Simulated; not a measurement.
# How the smallest direct gap on the k points sampled of pyrite RuS₂ moves with the method

No measured value is used here.

```json
[
 {"level (code)": "LDA+SOC", "value (eV)": "0.70"},
 {"level (code)": "BLYP", "value (eV)": "?"},
 {"level (code)": "PBEsol+SOC", "value (eV)": "0.71"},
 {"level (code)": "r²SCAN+SOC", "value (eV)": "0.95"},
 {"level (code)": "HSE06", "value (eV)": "1.89"},
 {"level (code)": "PBE0", "value (eV)": "?"},
 {"level (code)": "r²SCAN0", "value (eV)": "2.71"}
]
```

Task: Complete the blanks.

Result: 
- BLYP, value (eV): 0.86
- PBE0, value (eV): 2.58

At these levels the smallest gap is indirect and lower: LDA+SOC 0.46, BLYP 0.58, PBEsol+SOC 0.47, r²SCAN+SOC 0.68, HSE06 1.52, PBE0 2.21, r²SCAN0 2.38 eV. Computed values are for a static lattice. Levels without +SOC have no spin–orbit coupling; where heavier elements are present it shifts gaps, mostly down, and can invert bands. The crystal itself was run without spin with BLYP, HSE06, PBE0, r²SCAN0; a magnetic state was not tried in these runs. Values are at the measured cell (atoms relaxed with PBEsol). Cutoffs and k meshes differ between the levels. The program's density-functional and Hartree–Fock values are scalar-relativistic unless marked +SOC, with PAW data made under PBE.
